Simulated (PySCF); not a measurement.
Magnetic shielding above rings: a mixed set.

Probes without a nucleus sit at each ring's centroid and 1 Å off its mean plane on both sides; NICS is minus the shielding there, NICSzz its component along the normal. Level: GIAO PBE0/pcSseg-1 (PySCF, non-relativistic, gas phase) on the PBE0-D3(BJ)/def2-SVP geometries, one conformer each. Atom numbers follow the mapped SMILES.

Question: Order these rings by mean NICS(1)zz, lowest (most negative) first (ppm).
A. ring C2–C3–C4 in `[O:1]=[c:2]1[cH:3][cH:4]1`
B. ring C2–C3–Si4–C5–C7–O9 in `[CH3:1][C@@H:2]1[CH2:3][SiH2:4][C@@H:5]([F:6])[C@@H:7]([F:8])[O:9]1`
C. ring C3–C4–C5–C6–C7–C8 in `[CH2:1]=[CH:2][c:3]1[cH:4][cH:5][cH:6][cH:7][c:8]1[CH2:9][NH2:10]`
D. ring C3–C4–C5–C6–C7–C10 in `[CH2:1]=[CH:2][c:3]1[cH:4][cH:5][cH:6][c:7]([NH:8][CH3:9])[cH:10]1`
E. ring C3–C7–Si8–C9 in `[CH3:1][O:2][C:3]1([CH:4]([F:5])[F:6])[CH2:7][SiH2:8][CH2:9]1`
F. ring C2–C3–C4 in `[Cl:1][CH:2]1[CH2:3][CH2:4]1`

Answer: C (-26.8), D (-22.8), F (-21.3), A (-13.7), E (-0.8), B (2.6).

| SMILES | ring | NICS(0) | NICS(1) | NICS(1)zz | HOMA | rms pucker (Å) | ring atoms with four or more neighbours |
| --- | --- | --- | --- | --- | --- | --- | --- |
| C=Cc1ccccc1CN | 6-membered carbocycle; formal bonds all aromatic | -8.3 | -11.0 | -26.8 | 0.96 | 0.00 | 0 |
| C=Cc1cccc(NC)c1 | 6-membered carbocycle; formal bonds all aromatic | -7.7 | -9.8 | -22.8 | 0.95 | 0.00 | 0 |
| ClC1CC1 | 3-membered carbocycle; formal bonds all single | -41.7 | -8.4 | -21.3 | – | 0.00 | 3 |
| O=c1cc1 | 3-membered carbocycle; bonds drawn aromatic by RDKit's count | -16.9 | -9.6 | -13.7 | 0.51 | 0.00 | 0 |
| COC1(C(F)F)C[SiH2]C1 | 4-membered ring with Si; formal bonds all single | -3.2 | -2.3 | -0.8 | – | 0.11 | 4 |
| C[C@@H]1C[SiH2][C@@H](F)[C@@H](F)O1 | 6-membered ring with O and Si; formal bonds all single | -3.2 | -2.3 | 2.6 | – | 0.24 | 5 |

NICS(0) gives another order. The isotropic NICS(1) gives another order. HOMA uses Krygowski's 1993 parameters; it is left out where a ring has a four-coordinate atom, a triple bond, no multiple bond or a kind of bond without parameters. NICS(1) and NICS(1)zz are means over the two faces.

Run times: 6 timed runs behind this (PBE0/pcSseg-1 NMR shielding; inputs of 6 to 21 atoms) took 2.9 to 50 s of wall time each (median 40 s), on one thread of Arm Neoverse V1 (where recorded). Some hosts were shared with other jobs, which can slow a run.
